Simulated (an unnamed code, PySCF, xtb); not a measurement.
Homolysis of single bonds, series ethynyl-X. All species are isolated molecules in the gas phase. One relaxed conformer stands for each flexible species; it need not be the lowest. Strings in code marks are SMILES.

Quantity: homolytic bond dissociation enthalpy at 298 K (no spin–orbit term), in kJ/mol. Enthalpy corrections at 298 K come from GFN2-xTB frequencies (xtb).

Level 1: frozen-core MP2/cc-pVTZ // PBE-D3(BJ)/def2-TZVP (unnamed code)
Level 2: B3LYP/3-21G // PBE-D3(BJ)/def2-TZVP (PySCF)
Level 3: B3LYP/6-31G* // PBE-D3(BJ)/def2-TZVP (PySCF)
Level 4: PBE/6-31G* // PBE-D3(BJ)/def2-TZVP (PySCF)

```csv
species,level 2,level 3,level 4
"C–C bond of `C#CCC`, giving `C#C[CH2]` and `[CH3]`",317.1,306.5,323.5
"S–C bond of `C#CSC`, giving `C#C[S]` and `[CH3]`",221.8,235.2,254.1
"O–C bond of `C#COC`, giving `C#C[O]` and `[CH3]`",217.5,188.3,194.3
"N–C bond of `C#CN(C)C`, giving `C#C[N]C` and `[CH3]`",274.4,252.6,266.4
"C–C bond of `C#CC(C)C`, giving `C#C[CH]C` and `[CH3]`",310.1,293.7,309.9
```

### Question
What does level 1 give for each?

### Answer

- C–C bond of `C#CCC`, giving `C#C[CH2]` and `[CH3]`: 386.9
- S–C bond of `C#CSC`, giving `C#C[S]` and `[CH3]`: 320.6
- O–C bond of `C#COC`, giving `C#C[O]` and `[CH3]`: 238.5
- N–C bond of `C#CN(C)C`, giving `C#C[N]C` and `[CH3]`: 345.8
- C–C bond of `C#CC(C)C`, giving `C#C[CH]C` and `[CH3]`: 384.1
